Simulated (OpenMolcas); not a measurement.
# One shape, several levels: PH2 (SMILES [PH2])

Wanted: a comparison of 6 runs (U-r2SCAN/pcseg-0, UB3LYP/pcseg-0, UM06-2X/pcseg-0, UPBE0/pcseg-0, USVWN5/pcseg-0, ROCCSD(T)/pcseg-0) of PH2. 

Program for the calculation: OpenMolcas 26.06.

## 1. The molecule

PH2: 3 atoms, total charge 0, spin state doublet. SMILES: `[PH2]`. The P1–H3 distance was set to 2.136 Å, away from the relaxed value. At this shape a bond of the SMILES string is far longer than usual.

Bond lengths: P1–H2 1.424 Å. A long bond or contact: P1–H3 2.136 Å.

## 2. A single-point energy at U-r2SCAN/pcseg-0 (run 1)

Contents of mol.input:

```
&GATEWAY
 BasLib
 $CurrDir
 BasisSet
 P.pcseg-0....
 P1 1.108791 -0.092991 0.604807 angstrom
 End of Basis
 BasisSet
 H.pcseg-0....
 H2 0.697701 1.267869 0.523347 angstrom
 H3 -0.640370 -0.742120 -0.434970 angstrom
 End of Basis

&SEWARD
 GridInput
 Grid=UltraFine
 End of Grid

&SCF
 UHF
 Spin
 2
 KSDFT
 2
 1.0 MGGA_X_R2SCAN
 1.0 MGGA_C_R2SCAN
 Thresholds
 1e-10 1e-07 1e-07 1e-05
 PrOrbitals
 1 1
```

The basis set pcseg-0 is read from a file made from the Basis Set Exchange's data (not shown).

Run with:

```sh
$ export MOLCAS_MEM=1860
$ pymolcas mol.input > mol.log
```

What it wrote:

```text
--- Start Module: gateway ---
[...]
--- Stop Module: gateway /rc=_RC_ALL_IS_WELL_ ---
--- Start Module: seward ---
[...]
      Basis functions           17
--- Stop Module: seward /rc=_RC_ALL_IS_WELL_ ---
--- Start Module: scf ---
[...]
       Convergence after  15 Iterations
[...]
::    Total KS-DFT energy                            -341.9880783303
[...]
      Total spin, S                                     0.5296014496
[...]
      Total electronic charge=   17.000000
      Total            charge=   -0.000000
[...]
      Dipole Moment (debye):
      Origin of the operator (angstrom)=    1.0428   -0.0712    0.5706
                   X= -2.2702E-01               Y=  1.0972E+00               Z= -7.7799E-03           Total=  1.1204E+00
      Quadrupole Moment (debye*angstrom):
[...]
--- Stop Module: scf /rc=_RC_ALL_IS_WELL_ ---
[...]
```

It took 6.6 s on 1 thread of Arm Neoverse V1, shared host; peak memory 0.37 GiB.

## 3. A single-point energy at UB3LYP/pcseg-0 (run 2)

Contents of mol.input:

```
* H2P Kohn-Sham DFT
>>> EXPORT MOLCAS_PRINT=2
&GATEWAY
BasLib=$CurrDir
BasisSet
P.pcseg-0....
P1 1.108791 -0.092991 0.604807 angstrom
End of Basis
BasisSet
H.pcseg-0....
H2 0.697701 1.267869 0.523347 angstrom
H3 -0.640370 -0.742120 -0.434970 angstrom
End of Basis
&SEWARD
GridInput
Grid=UltraFine
End of Grid
&SCF
UHF
Spin=2
KSDFT=B3LYP
Thresholds=1e-10 1e-07 1e-07 1e-05
PrOrbitals=1 1
```

The basis set pcseg-0 is read from a file made from the Basis Set Exchange's data (not shown).

Run with:

```sh
$ export MOLCAS_MEM=1860
$ pymolcas mol.input > mol.log
```

What it wrote:

```text
--- Start Module: gateway ---
[...]
--- Stop Module: gateway /rc=_RC_ALL_IS_WELL_ ---
--- Start Module: seward ---
[...]
      Basis functions           17
--- Stop Module: seward /rc=_RC_ALL_IS_WELL_ ---
--- Start Module: scf ---
[...]
       Convergence after  14 Iterations
[...]
::    Total KS-DFT energy                            -342.0453008653
[...]
      Total spin, S                                     0.5171384035
[...]
      Total electronic charge=   17.000000
      Total            charge=   -0.000000
[...]
      Dipole Moment (debye):
      Origin of the operator (angstrom)=    1.0428   -0.0712    0.5706
                   X=  1.3531E-02               Y=  1.0322E+00               Z=  1.1862E-01           Total=  1.0391E+00
      Quadrupole Moment (debye*angstrom):
[...]
--- Stop Module: scf /rc=_RC_ALL_IS_WELL_ ---
[...]
```

Run time: 5.4 s. Hardware: 1 thread of Arm Neoverse V1, shared host; peak memory 0.37 GiB.

Runs 3 to 5 aren't shown in full; the table further down has their settings and results.

## 4. A single-point energy at ROCCSD(T)/pcseg-0 (run 6)

Contents of mol.inp:

```
* H2P CCSD(T)

&GATEWAY
  BasLib = $CurrDir
  BasisSet
  P.pcseg-0....
  P1 1.108791 -0.092991 0.604807 angstrom
  End of Basis
  BasisSet
  H.pcseg-0....
  H2 0.697701 1.267869 0.523347 angstrom
  H3 -0.640370 -0.742120 -0.434970 angstrom
  End of Basis

&SEWARD

&SCF
  UHF
  Spin = 2
  Thresholds = 1e-10 1e-07 1e-07 1e-05
  PrOrbitals = 1 1

&RASSCF
  FileOrb = $Project.UnaOrb
  Spin = 2
  Nactel = 1 0 0
  Inactive = 8
  Ras2 = 1
  OutOrbitals = Canonical
  OrbListing = Nothing

&MOTRA
  JobIph
  Frozen = 5

&CCSDT
  CCT
  Triples = 3
  Iterations = 80
  Accuracy = 1e-08
  Extrapolation = 5 4
```

The basis set pcseg-0 is read from a file made from the Basis Set Exchange's data (not shown).

Run with:

```sh
$ export MOLCAS_MEM=1860
$ pymolcas mol.inp > mol.log
```

What it wrote:

```text
--- Start Module: gateway ---
[...]
--- Stop Module: gateway /rc=_RC_ALL_IS_WELL_ ---
[...]
      Basis functions           17
[...]
       Convergence after  22 Iterations
[...]
::    Total SCF energy                               -341.3371177369
[...]
      Total spin, S                                     0.5201198329
[...]
      Number of active orbitals                  1
[...]
      Spin quantum number                      0.5
[...]
      Active orbitals                            1
[...]
      Number of CSFs                             1
[...]
      Number of root(s) required                 1
[...]
      Convergence after  7 iterations
[...]
      printout of CI-coefficients larger than  0.05 for root  1
      energy=    -341.337272
      conf/sym  1     Coeff  Weight
             1  u   1.00000 1.00000
      Natural orbitals and occupation numbers for root  1
      sym 1:   1.000000
      ************************************************************************************************************************
      *                                                    Final results                                                     *
[...]
::    RASSCF root number  1 Total energy:   -341.33727170
[...]
      Total electronic charge=   17.000000
      Total            charge=   -0.000000
[...]
      Dipole Moment (debye):
      Origin of the operator (angstrom)=    1.0428   -0.0712    0.5706
                   X=  1.4116E-01               Y=  1.1942E+00               Z=  2.0682E-01           Total=  1.2202E+00
      Quadrupole Moment (debye*angstrom):
[...]
--- Start Module: motra ---
[...]
      *** WARNING: Default frozen orbitals is overwritten by user input.
      *** Default values:   5
[...]
--- Stop Module: motra /rc=_RC_ALL_IS_WELL_ ---
--- Start Module: ccsdt ---
[...]
      Convergence after                    22  Iterations
      Total energy (diff) :    -341.42609059       0.00000000
[...]
 METHOD                       : CCSD+T(CCSD)+<T3(1)WT1>+<T3(1)UT2> = CCSD(T)
[...]
       CCSD     =      -341.4260905904343
[...]
--- Stop Module: ccsdt /rc=_RC_ALL_IS_WELL_ ---
[...]
```

Wall time 2.7 s (1 thread of Arm Neoverse V1, shared host); peak memory 0.37 GiB.

## 5. The series

```csv
run,level,integration grid,frozen core orbitals,energy (Eh),dipole moment (D),HOMO energy (eV),LUMO energy (eV),wall time
1,U-r2SCAN/pcseg-0,UltraFine,–,-341.988078,1.12,-6.66,-4.01,6.6 s
2,UB3LYP/pcseg-0,UltraFine,–,-342.045301,1.04,-7.15,-3.64,5.4 s
3,UM06-2X/pcseg-0,UltraFine,–,-341.987604,1.07,-8.47,-2.40,6.6 s
4,UPBE0/pcseg-0,UltraFine,–,-341.880218,1.11,-7.54,-3.29,5.1 s
5,USVWN5/pcseg-0,UltraFine,–,-340.747014,1.09,-6.08,-4.68,3.9 s
6,ROCCSD(T)/pcseg-0,–,5,-341.427477,–,–,–,2.7 s
```

## 6. Summary of results

| quantity | value |
| --- | --- |
| run 6: total energy | -341.42748 Eh |
| run 6: (T) correction | -1.39 mEh |

In words: Over runs 1, 2, 3, 4, 5 the dipole moment (its size) runs from 1.04 D (UB3LYP/pcseg-0) to 1.12 D (U-r2SCAN/pcseg-0). Totals of different functionals can't be ranked against each other. All runs together took 30 s, the longest 6.6 s.
